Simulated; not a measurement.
Working through a rigid scan of one bond length of C2H2S2, SMILES S=C1CS1

With the program, Python API.

Run as a notebook:

```python
import dft as az
import numpy as np
```

```python
config = {
    "basis_set": "def2-SVP",
    "xc": "r2SCAN",
}

GEOMETRY = """
S    -0.36990   -2.21360    0.27950
C    -0.46990   -0.61780   -0.09260
C     0.38180    0.47200    0.08210
S    -1.17430    0.68830   -0.75060
H     1.23230    0.61430   -0.61140
H     0.44220    0.99280    1.04680
"""
```

```python
geometry = az.Crystal.molecule()
for line in GEOMETRY.strip().splitlines():
    symbol, *xyz = line.split()
    geometry = geometry.atom(symbol, [float(v) for v in xyz])
```

```python
symbols = [site.symbol for site in geometry.cartesian_sites]
start = np.array([site.position_ang for site in geometry.cartesian_sites])
axis = (start[4] - start[2]) / np.linalg.norm(start[4] - start[2])
moving = [4]
lengths, energies = [0.974, 1.018, 1.062, 1.107, 1.151, 1.195, 1.239, 1.306], []
for length in lengths:
    xyz = start.copy()
    xyz[moving] += (length - np.linalg.norm(start[4] - start[2])) * axis
    point = az.Crystal.molecule()
    for symbol, place in zip(symbols, xyz):
        point = point.atom(symbol, place.tolist())
    setup = (
        point.calculation()
        .basis(gaussian=config["basis_set"])
        .functional(config["xc"])
    )
    summary = setup.run(threads=1, pin="off").report
    energies.append(summary["free_energy_ev"])
    print(f"r = {length:6.3f} A  E = {energies[-1]:.5f} eV  <S^2> = {abs(summary['mean_field']['state']['spin_squared']):.3f}")
```

    r =  0.974 A  E = -23764.22956 eV  <S^2> = 0.000
    r =  1.018 A  E = -23764.43600 eV  <S^2> = 0.000
    r =  1.062 A  E = -23764.53912 eV  <S^2> = 0.000
    r =  1.107 A  E = -23764.56142 eV  <S^2> = 0.000
    r =  1.151 A  E = -23764.52038 eV  <S^2> = 0.000
    r =  1.195 A  E = -23764.43177 eV  <S^2> = 0.000
    r =  1.239 A  E = -23764.30713 eV  <S^2> = 0.000
    r =  1.306 A  E = -23764.06830 eV  <S^2> = 0.000

```python
# quartic fit about the minimum
fit = np.polynomial.Polynomial.fit(lengths, np.array(energies) - min(energies), 4).convert()
roots = [r.real for r in fit.deriv().roots() if abs(r.imag) < 1e-9 and fit.deriv(2)(r.real) > 0]
r_e = min(roots, key=lambda r: abs(r - lengths[int(np.argmin(energies))]))
print(f"minimum of the fit at {r_e:.4f} A, force constant {fit.deriv(2)(r_e):.2f} eV/A^2")
```

    minimum of the fit at 1.0980 A, force constant 33.83 eV/A^2

Total energies depend on the basis set; only differences at equal settings carry meaning. The rest of the molecule is held rigid at a force-field or estimated start geometry, and the basis set is modest; single-reference methods fail as a bond breaks. The orbitals are restricted, so S² is zero by construction. The whole script took 30 s on 1 thread of Arm Neoverse V1, on a shared host, peak memory 0.19 GiB.
